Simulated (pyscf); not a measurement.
Elementary routes open to •H₂C–CH(CH₃)–OH in the gas phase (doublet surface):
A. H₃C–CH(CH₃)–O• (H–O broken; C–H formed)
B. vinyl alcohol (H₂C=CH–OH) + methyl (CH₃•) (C–C broken; none formed)

Optimised with ωB97X-D3(BJ)/def2-SVP in PySCF.

Question: Rank the routes by free-energy barrier at 1200 K, lowest first, for ωB97M-D3(BJ)/def2-TZVP energies (ideal gas, 1 atm, RRHO with modes under 100 cm⁻¹ raised to 100, one conformer, R ln 2 for chiral ones without a mode under 150 cm⁻¹).

Answer: B (1.25 eV), A (1.50 eV)

Route B is the fastest of these, ahead of the next by 0.26 eV. The most stable products are those of B (ΔG = -0.84 eV), so kinetics and thermodynamics agree. At 298 K the two barriers are nearly equal, and tunnelling, which is left out here, would favour the hydrogen shift A, so the order of the rates is open there. Only these routes are compared; each barrier is that of the saddle found, and lower ones may exist.
